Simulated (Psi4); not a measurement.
# C2H4Cl2 (1,1-dichloroethane): PBE/cc-pVTZ (density fitting, sweep point 3), part 2 of 2

Psi4 1.11. Earlier steps stand in the parts before.

## Step 3: The doublet cation at the same level

The input, c2h4cl2.dat:

```
memory 1600 MB

molecule mol {
  1 2
  C      0.40254946     1.50822821    -0.00400622
  C     -0.35135678    -1.21966704     0.24899031
  Cl     2.09343860    -3.24218421    -0.85220979
  Cl    -3.20788569    -1.82870687    -1.40918767
  H      0.73618061     1.98005503    -1.98128336
  H     -1.10182371     2.71334436     0.72941539
  H      2.12996701     1.85166704     1.06907476
  H     -0.70105060    -1.76271763     2.19918767
  units bohr
  symmetry c1
}

set basis cc-pVTZ
set reference uks
set puream true
set scf_type df
set dft_radial_points 99
set dft_spherical_points 590
set maxiter 100

energy_value = energy('pbe')
print_variables()
```

Run with:

```bash
$ psi4 -n 1 c2h4cl2.dat c2h4cl2.out
```

c2h4cl2.out:

```text
Psi4 1.11 release

   => Loading Basis Set <=

    Name: CC-PVTZ
    Role: ORBITAL
    Keyword: BASIS

         ---------------------------------------------------------
                                   SCF
                              UKS Reference
                        1 Threads,   1525 MiB Core
         ---------------------------------------------------------

  ==> Geometry <==

    Molecular point group: c1
    Full point group: C1

    Geometry (in Bohr), charge = 1, multiplicity = 2:

       Center              X                  Y                   Z               Mass
    ------------   -----------------  -----------------  -----------------  -----------------
         C            0.783129321014     3.233679411826     0.752421717282    12.000000000000
         C            0.029223081014     0.505784161826     1.005418247282    12.000000000000
         CL           2.474018461014    -1.516733008174    -0.095781852718    34.968852682000
         CL          -2.827305828986    -0.103255668174    -0.652759732718    34.968852682000
         H            1.116760471014     3.705506231826    -1.224855422718     1.007825032230
         H           -0.721243848986     4.438795561826     1.485843327282     1.007825032230
         H            2.510546871014     3.577118241826     1.825502697282     1.007825032230
         H           -0.320470738986    -0.037266428174     2.955615607282     1.007825032230

  Running in c1 symmetry.

  Rotational constants: A =      0.21675  B =      0.10726  C =      0.07607 [cm^-1]
  Rotational constants: A =   6497.90596  B =   3215.72129  C =   2280.47739 [MHz]
  Nuclear repulsion =  209.822857910005155

  Charge       = 1
  Multiplicity = 2
  Electrons    = 49
  Nalpha       = 25
  Nbeta        = 24

  ==> Algorithm <==

  SCF Algorithm Type is DF.
  DIIS enabled.
  MOM disabled.
  Fractional occupation disabled.
  Guess Type is SAD.
  Energy threshold   = 1.00e-06
  Density threshold  = 1.00e-06
  Integral threshold = 1.00e-12

  ==> Primary Basis <==

  Basis Set: CC-PVTZ
    Blend: CC-PVTZ
    Number of shells: 68
    Number of basis functions: 184
    Number of Cartesian functions: 208
    Spherical Harmonics?: true
    Max angular momentum: 3

  ==> DFT Potential <==

   => LibXC <=

    Version 7.1.2

   => Composite Functional: PBE <=

    PBE GGA Exchange-Correlation Functional

    Deriv               =              1
    GGA                 =           TRUE
    Meta                =          FALSE

    Exchange Hybrid     =          FALSE
    MP2 Hybrid          =          FALSE

   => Exchange Functionals <=

    1.0000     XC_GGA_X_PBE

   => Correlation Functionals <=

    1.0000     XC_GGA_C_PBE

   => LibXC Density Thresholds  <==

    XC_GGA_C_PBE:  1.00E-12
    XC_GGA_X_PBE:  1.00E-15

   => Molecular Quadrature <=

    Radial Scheme          =       TREUTLER
    Pruning Scheme         =           NONE
    Nuclear Scheme         =       TREUTLER

    Blocking Scheme        =         OCTREE
    BS radius alpha        =              1
    Pruning alpha          =              1
    Radial Points          =             99
    Spherical Points       =            590
    Total Points           =         435993
    Total Blocks           =           3115
    Max Points             =            256
    Max Functions          =            184
    Weights Tolerance      =       1.00E-15

   => Loading Basis Set <=

    Name: (CC-PVTZ AUX)
    Role: JKFIT
    Keyword: DF_BASIS_SCF

  ==> Integral Setup <==

  DFHelper Memory: AOs need 0.140 GiB; user supplied 0.140 GiB.
  SCF_SUBTYPE=INCORE selected. In-core MEM_DF algorithm will be used.
  Using in-core AOs.

  ==> MemDFJK: Density-Fitted J/K Matrices <==

    J tasked:                   Yes
    K tasked:                    No
    wK tasked:                   No
    Memory [MiB]:               143
    Algorithm:                 Core
    Schwarz Cutoff:           1E-12
    Mask sparsity (%):       0.0000
    Fitting Condition:        1E-10

   => Auxiliary Basis Set <=

  Basis Set: (CC-PVTZ AUX)
    Blend: CC-PVTZ-JKFIT
    Number of shells: 164
    Number of basis functions: 520
    Number of Cartesian functions: 622
    Spherical Harmonics?: true
    Max angular momentum: 4

  Cached 33.4% of DFT collocation blocks in 0.665 [GiB].

  Minimum eigenvalue in the overlap matrix is 1.0532259516E-03.
  Reciprocal condition number of the overlap matrix is 1.4468693240E-04.
    Using symmetric orthogonalization.

  ==> Pre-Iterations <==

  SCF Guess: Superposition of Atomic Densities via on-the-fly atomic UHF (no occupation information).

   -------------------------
    Irrep   Nso     Nmo
   -------------------------
     A        184     184
   -------------------------
    Total     184     184
   -------------------------

  ==> Iterations <==

                           Total Energy        Delta E     RMS |[F,P]|

   @DF-UKS iter SAD:  -998.38986245490480   -9.98390e+02   0.00000e+00
   @DF-UKS iter   1:  -997.81928454319564    5.70578e-01   4.90527e-03 DIIS/ADIIS
   @DF-UKS iter   2:  -996.43969713748675    1.37959e+00   8.92266e-03 DIIS/ADIIS
   @DF-UKS iter   3:  -998.16758055068749   -1.72788e+00   1.72452e-03 DIIS/ADIIS
   @DF-UKS iter   4:  -998.19452570252270   -2.69452e-02   1.25191e-03 DIIS/ADIIS
   @DF-UKS iter   5:  -998.21281512311737   -1.82894e-02   4.96997e-04 DIIS/ADIIS
   @DF-UKS iter   6:  -998.21274013333914    7.49898e-05   6.30384e-04 DIIS/ADIIS
   @DF-UKS iter   7:  -998.21510040154237   -2.36027e-03   5.53036e-04 DIIS/ADIIS
   @DF-UKS iter   8:  -998.21939789989017   -4.29750e-03   3.79475e-04 DIIS/ADIIS
   @DF-UKS iter   9:  -998.22143445950792   -2.03656e-03   2.17981e-04 DIIS/ADIIS
   @DF-UKS iter  10:  -998.22230243519959   -8.67976e-04   7.90567e-05 DIIS
   @DF-UKS iter  11:  -998.22244217572529   -1.39741e-04   9.35418e-06 DIIS
   @DF-UKS iter  12:  -998.22244389790455   -1.72218e-06   4.31152e-06 DIIS
   @DF-UKS iter  13:  -998.22244405046251   -1.52558e-07   3.88532e-06 DIIS
   @DF-UKS iter  14:  -998.22244429823445   -2.47772e-07   2.92176e-06 DIIS
   @DF-UKS iter  15:  -998.22244449032735   -1.92093e-07   1.78145e-06 DIIS
   @DF-UKS iter  16:  -998.22244457484453   -8.45172e-08   6.06310e-07 DIIS
  Energy and wave function converged.

  ==> Post-Iterations <==

   Electrons on quadrature grid:
      Nalpha   =   25.0000002284 ; deviation = 2.284e-07
      Nbeta    =   24.0000002886 ; deviation = 2.886e-07
      Ntotal   =   49.0000005169 ; deviation = 5.169e-07

   @Spin Contamination Metric:   1.277550119E-03
   @S^2 Expected:                7.500000000E-01
   @S^2 Observed:                7.512775501E-01
   @S   Expected:                5.000000000E-01
   @S   Observed:                5.000000000E-01

    Orbital Energies [Eh]
    ---------------------

    Alpha Occupied:

       1A   -100.978635     2A   -100.978631     3A    -10.259043
       4A    -10.116881     5A     -9.459732     6A     -9.459728
       7A     -7.283421     8A     -7.283419     9A     -7.281043
      10A     -7.281040    11A     -7.271809    12A     -7.271807
      13A     -1.090237    14A     -1.013444    15A     -0.912929
      16A     -0.795926    17A     -0.689534    18A     -0.667901
      19A     -0.634842    20A     -0.574782    21A     -0.565946
      22A     -0.544366    23A     -0.533949    24A     -0.527269
      25A     -0.511066

    Alpha Virtual:

      26A     -0.274388    27A     -0.241190    28A     -0.168599
      29A     -0.122958    30A     -0.099331    31A     -0.095131
      32A     -0.086631    33A      0.004867    34A      0.011944
      35A      0.025182    36A      0.029378    37A      0.041890
      38A      0.057216    39A      0.072325    40A      0.086995
      41A      0.087966    42A      0.105504    43A      0.110738
      44A      0.126741    45A      0.141944    46A      0.151643
      47A      0.162112    48A      0.192465    49A      0.212194
      50A      0.219041    51A      0.238399    52A      0.250764
      53A      0.251106    54A      0.260368    55A      0.295006
      56A      0.340285    57A      0.384470    58A      0.403446
      59A      0.438732    60A      0.472994    61A      0.509634
      62A      0.598681    63A      0.615650    64A      0.647396
      65A      0.690954    66A      0.707695    67A      0.728044
      68A      0.752115    69A      0.784590    70A      0.800206
      71A      0.819442    72A      0.824350    73A      0.863863
      74A      0.908545    75A      0.913235    76A      0.949527
      77A      1.016954    78A      1.052399    79A      1.072681
      80A      1.083992    81A      1.136952    82A      1.219944
      83A      1.234218    84A      1.274353    85A      1.540840
      86A      1.569830    87A      1.581521    88A      1.592121
      89A      1.596799    90A      1.605059    91A      1.614077
      92A      1.624729    93A      1.639971    94A      1.667447
      95A      1.722701    96A      1.722723    97A      1.737232
      98A      1.739519    99A      1.744174   100A      1.750186
     101A      1.767000   102A      1.789522   103A      1.854623
     104A      1.864432   105A      1.871430   106A      1.894873
     107A      1.907780   108A      1.918674   109A      1.950452
     110A      1.951493   111A      1.972884   112A      1.975364
     113A      1.998223   114A      2.076442   115A      2.143248
     116A      2.153376   117A      2.205913   118A      2.239730
     119A      2.306138   120A      2.367622   121A      2.375867
     122A      2.388186   123A      2.500098   124A      2.542434
     125A      2.547984   126A      2.592186   127A      2.660803
     128A      2.679492   129A      2.741978   130A      2.754648
     131A      2.790087   132A      2.865613   133A      2.880788
     134A      2.918534   135A      2.920422   136A      3.020515
     137A      3.030808   138A      3.041272   139A      3.107084
     140A      3.149912   141A      3.167093   142A      3.174064
     143A      3.219269   144A      3.317435   145A      3.337973
     146A      3.397293   147A      3.468832   148A      3.493230
     149A      3.550276   150A      3.554216   151A      3.561004
     152A      3.636425   153A      3.636626   154A      3.667132
     155A      3.711476   156A      3.793780   157A      3.804948
     158A      3.825972   159A      3.849288   160A      3.921391
     161A      3.947969   162A      4.017306   163A      4.093229
     164A      4.151944   165A      4.216266   166A      4.496920
     167A      4.514326   168A      4.519990   169A      4.526491
     170A      4.576205   171A      4.773114   172A      4.814387
     173A      4.830625   174A      4.884997   175A      4.935512
     176A      4.970311   177A      5.037044   178A      5.106679
     179A      5.131710   180A      5.287800   181A      5.552767
     182A      5.553884   183A      9.876333   184A     13.068862

    Beta Occupied:

       1A   -100.976319     2A   -100.976316     3A    -10.257903
       4A    -10.115412     5A     -9.457465     6A     -9.457461
       7A     -7.281932     8A     -7.281929     9A     -7.274513
      10A     -7.274511    11A     -7.270407    12A     -7.270404
      13A     -1.081214    14A     -1.000093    15A     -0.904173
      16A     -0.787859    17A     -0.681132    18A     -0.663504
      19A     -0.626508    20A     -0.568919    21A     -0.563115
      22A     -0.527916    23A     -0.519453    24A     -0.504684

    Beta Virtual:

      25A     -0.500201    26A     -0.269109    27A     -0.236175
      28A     -0.163537    29A     -0.120319    30A     -0.093255
      31A     -0.093009    32A     -0.085022    33A      0.009208
      34A      0.015183    35A      0.030198    36A      0.037486
      37A      0.045457    38A      0.062084    39A      0.075613
      40A      0.099363    41A      0.099453    42A      0.109355
      43A      0.120321    44A      0.130666    45A      0.154695
      46A      0.165416    47A      0.169929    48A      0.208620
      49A      0.219658    50A      0.228869    51A      0.241758
      52A      0.252753    53A      0.256781    54A      0.267485
      55A      0.299006    56A      0.345292    57A      0.388999
      58A      0.412025    59A      0.445068    60A      0.480129
      61A      0.514951    62A      0.605109    63A      0.621164
      64A      0.648127    65A      0.694146    66A      0.714140
      67A      0.735679    68A      0.756856    69A      0.788070
      70A      0.804794    71A      0.824322    72A      0.826942
      73A      0.868407    74A      0.910558    75A      0.917838
      76A      0.951729    77A      1.020329    78A      1.057196
      79A      1.074609    80A      1.085632    81A      1.142192
      82A      1.222502    83A      1.238324    84A      1.276824
      85A      1.558423    86A      1.581599    87A      1.588285
      88A      1.603787    89A      1.613487    90A      1.619228
      91A      1.629140    92A      1.630329    93A      1.655318
      94A      1.675587    95A      1.737665    96A      1.739224
      97A      1.748934    98A      1.760814    99A      1.765419
     100A      1.767108   101A      1.784009   102A      1.801423
     103A      1.863103   104A      1.870685   105A      1.880475
     106A      1.911691   107A      1.922263   108A      1.924855
     109A      1.959231   110A      1.962428   111A      1.978025
     112A      1.981170   113A      2.006125   114A      2.086710
     115A      2.147367   116A      2.160582   117A      2.215368
     118A      2.245444   119A      2.312640   120A      2.372902
     121A      2.385234   122A      2.396178   123A      2.500381
     124A      2.545750   125A      2.552862   126A      2.594878
     127A      2.663868   128A      2.681686   129A      2.746523
     130A      2.759708   131A      2.792648   132A      2.871128
     133A      2.886420   134A      2.923729   135A      2.924842
     136A      3.026774   137A      3.031836   138A      3.043804
     139A      3.111513   140A      3.152363   141A      3.169089
     142A      3.178815   143A      3.222354   144A      3.321026
     145A      3.344795   146A      3.401588   147A      3.474087
     148A      3.500150   149A      3.553559   150A      3.564494
     151A      3.566245   152A      3.638387   153A      3.640892
     154A      3.672251   155A      3.715404   156A      3.797517
     157A      3.806975   158A      3.833311   159A      3.854469
     160A      3.927111   161A      3.954884   162A      4.020563
     163A      4.096925   164A      4.158593   165A      4.222168
     166A      4.504036   167A      4.519993   168A      4.526446
     169A      4.532222   170A      4.584157   171A      4.781383
     172A      4.818851   173A      4.836307   174A      4.887240
     175A      4.938691   176A      4.973084   177A      5.040923
     178A      5.111749   179A      5.134880   180A      5.298387
     181A      5.554514   182A      5.555530   183A      9.880973
     184A     13.071134

    Final Occupation by Irrep:
              A
    DOCC [    24 ]
    SOCC [     1 ]
    NA   [    25 ]
    NB   [    24 ]

  @DF-UKS Final Energy:  -998.22244457484453

   => Energetics <=

    Nuclear Repulsion Energy =            209.8228579100051547
    One-Electron Energy =               -1780.6248791745404105
    Two-Electron Energy =                 640.5494793935700955
    DFT Exchange-Correlation Energy =     -67.9699027038794696
    Empirical Dispersion Energy =           0.0000000000000000
    VV10 Nonlocal Energy =                  0.0000000000000000
    Total Energy =                       -998.2224445748445305

  UHF NO Occupations:
  HONO-2 :   23  A 1.9998642
  HONO-1 :   24  A 1.9998587
  HONO-0 :   25  A 1.0000000
  LUNO+0 :   26  A 0.0001413
  LUNO+1 :   27  A 0.0001358
  LUNO+2 :   28  A 0.0001300
  LUNO+3 :   29  A 0.0000785

Computation Completed

Properties will be evaluated at   0.000000,   0.000000,   0.000000 [a0]

Properties computed using the SCF density matrix

 Multipole Moments:

 ------------------------------------------------------------------------------------
     Multipole            Electronic (a.u.)      Nuclear  (a.u.)        Total (a.u.)
 ------------------------------------------------------------------------------------

 L = 1.  Multiply by 2.5417464519 to convert [e a0] to [Debye]
 Dipole X            :         -1.3444044            1.4538219            0.1094175
 Dipole Y            :         -5.9517189            6.5811276            0.6294087
 Dipole Z            :         -2.3066768            2.8639390            0.5572622
 Magnitude           :                                                    0.8477433

 ------------------------------------------------------------------------------------

	total time  =        141 seconds =       2.35 minutes

  Variable Map:
  ----------------------------------------------------------------------------
  "CURRENT ENERGY"              =>    -998.222444574845
  "CURRENT REFERENCE ENERGY"    =>    -998.222444574845
  "DD SOLVATION ENERGY"         =>       0.000000000000
  "DFT FUNCTIONAL TOTAL ENERGY" =>    -998.222444574845
  "DFT TOTAL ENERGY"            =>    -998.222444574845
  "DFT VV10 ENERGY"             =>       0.000000000000
  "DFT XC ENERGY"               =>     -67.969902703879
  "GRID ELECTRONS ALPHA"        =>      25.000000228368
  "GRID ELECTRONS BETA"         =>      24.000000288579
  "GRID ELECTRONS TOTAL"        =>      49.000000516947
  "NUCLEAR REPULSION ENERGY"    =>     209.822857910005
  "ONE-ELECTRON ENERGY"         =>   -1780.624879174540
  "PCM POLARIZATION ENERGY"     =>       0.000000000000
  "PE ENERGY"                   =>       0.000000000000
  "SCF ITERATION ENERGY"        =>    -998.222444574845
  "SCF ITERATIONS"              =>      16.000000000000
  "SCF TOTAL ENERGY"            =>    -998.222444574845
  "TWO-ELECTRON ENERGY"         =>     640.549479393570
  "XC GRID RADIAL POINTS"       =>      99.000000000000
  "XC GRID SPHERICAL POINTS"    =>     590.000000000000
  "XC GRID TOTAL POINTS"        =>  435993.000000000000

  Array Variable Map:
  ----------------------------------------------------------------------------
  "CURRENT DIPOLE"              =>       0.109417520758 ... 0.557262243792 1 by 3
  "SCF DIPOLE"                  =>       0.109417520758 ... 0.557262243792 1 by 3
  "SCF TOTAL ENERGIES"          =>    -998.389862454905 ... -998.222444574845 1 by 17

    Psi4 run time: 0:02:21.54
```

Wall time 2.4 min (1 thread of Intel Xeon at 2.70GHz, shared host); peak memory 1.1 GiB.

## Step 4: Results

This closing draws on all 2 parts.

Level: PBE/cc-pVTZ (density fitting, sweep point 3).

| quantity | value |
| --- | --- |
| singlet C2H4Cl2: total energy | -998.60493 Eh |
| singlet C2H4Cl2: dipole moment | 2.00 D |
| singlet C2H4Cl2: HOMO energy | -7.20 eV |
| singlet C2H4Cl2: LUMO energy | -0.99 eV |
| singlet C2H4Cl2: HOMO–LUMO gap | 6.21 eV |
| doublet cation: total energy | -998.22244 Eh |
| doublet cation: HOMO energy (highest over α and β) | -13.73 eV |
| doublet cation: LUMO energy (lowest over α and β) | -13.61 eV |
| doublet cation: ⟨S²⟩ | 0.751 |
| vertical ionisation energy (to the doublet cation) | 10.408 eV |

**Reading.** The vertical ionisation energy comes to 10.41 eV (1004 kJ/mol). The negative HOMO energy of the first species, 7.20 eV, lies 3.21 eV below that difference.
